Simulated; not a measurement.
The input, for the program:

```yaml
crystal:
  periodic: [false, false, false]
  atoms:
    - {symbol: C, position_ang: [0.000000, 0.000000, 1.841767]}
    - {symbol: Al, position_ang: [0.000000, 0.000000, -0.098433]}
    - {symbol: F, position_ang: [0.000000, 0.000000, -1.743333]}
basis:
  gaussian: {orbitals: cc-pVDZ}
total_charge: 1
magnetization: {spin_polarized: false, initial_magnetization: 3}
correlation: {method: bccd, electrons: outside_noble_gas, diis_vectors: 2}
accuracy: high
scf: {lower_state_search: full}
```

```sh
$ dft run in.yaml --threads 1 --pin off --events-out ev --progress --plain --max-ram 2393MiB
```

Output:

```
891 factors; integrals over basis functions are off by at most 3.4e-9 eV
mean field evaluation 1: about -10301.7322 eV, gradient 5.9e1 eV
mean field evaluation 2: about -10301.7393 eV, gradient 5.9e1 eV
mean field evaluation 4: about -10308.8274 eV, gradient 4.4e0 eV
mean field evaluation 8: about -10309.1813 eV, gradient 3.9e-1 eV
mean field evaluation 16: about -10301.7322 eV, gradient 5.9e1 eV
mean field evaluation 32: about -10254.9722 eV, gradient 1.0e2 eV
mean field evaluation 64: about -10247.1507 eV, gradient 7.5e1 eV
mean field evaluation 96: about -10306.0875 eV, gradient 3.6e0 eV
mean field evaluation 128: about -10309.0872 eV, gradient 2.6e0 eV
mean field evaluation 160: about -10305.2266 eV, gradient 1.7e0 eV
...
cycle  23  -8.19679474 eV  change   -1.9e-7 eV  update   1.3e-7
cycle  24  -8.19679468 eV  change    6.2e-8 eV  update   7.8e-8
cycle  25  -8.19679468 eV  change  -4.4e-10 eV  update   4.6e-8
cycle  26  -8.19679466 eV  change    1.8e-8 eV  update   3.1e-8
cycle  27  -8.19679387 eV  change    7.9e-7 eV  update   8.0e-8
cycle  28  -8.19679393 eV  change   -6.8e-8 eV  update   3.0e-8
cycle  29  -8.19679390 eV  change    3.4e-8 eV  update   1.3e-8
cycle  30  -8.19679390 eV  change    4.4e-9 eV  update   7.0e-9
cycle  31  -8.19679390 eV  change   -2.0e-9 eV  update   3.0e-9
cycle  32  -8.19679390 eV  change   7.9e-10 eV  update   1.4e-9
Total energy: -10317.38159562 eV, -379.1567802665 hartree
```

Ran on 1 thread of Arm Neoverse V2, shared host: 4.6 s wall, 0.18 GiB peak host memory.
